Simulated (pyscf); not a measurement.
## Routes from HO–Si:–OH [singlet] + silanol (HO–SiH₃)

Candidate steps break at most two bonds and form at most two. Each was searched with GFN2-xTB (tblite) first. Structures and frequencies: ωB97X-D3(BJ)/def2-SVP in PySCF. Energies: ωB97M-D3(BJ)/def2-TZVP, kcal/mol, from the separated reactants, singlet surface; ΔG‡ with ideal gas, 1 atm, RRHO with modes under 100 cm⁻¹ raised to 100, one conformer, R ln 2 for chiral ones without a mode under 150 cm⁻¹.

```tsv
products	type	ΔE‡	ΔE	ΔG‡ 298 K	ΔG‡ 900 K	ν‡ (cm⁻¹)
HO–Si(OH)(OH)–SiH₃	insertion	8.8	-33.6	21.0	44.4	231i
O=Si(OH)–O–SiH₃ + H₂	concerted two-bond exchange	67.5	-14.2	74.3	97.5	1363i
```

Row 1: On the reactant side the descent ends in a complex, 5.3 kcal/mol under the separated species and 8.6 kcal/mol under the saddle at ωB97X-D3(BJ)/def2-TZVP. Row 2: On the reactant side the descent ends in an adduct with a O–Si, O–Si contact (not fully relaxed), 4.4 kcal/mol under the separated species and 71.4 kcal/mol under the saddle at ωB97X-D3(BJ)/def2-TZVP. 

Candidates for which no direct saddle was found, with how the search ended (this doesn't prove that none exists):
- HO–SiH(OH)–O–SiH₃: saddle search did not converge

Plain bond fissions and candidates not yet searched are not listed, and one of them may be faster. Each barrier is that of the saddle found; lower ones may exist. A restricted solution here is unstable towards spin polarisation, so biradical character is likely and single-reference numbers are less safe.
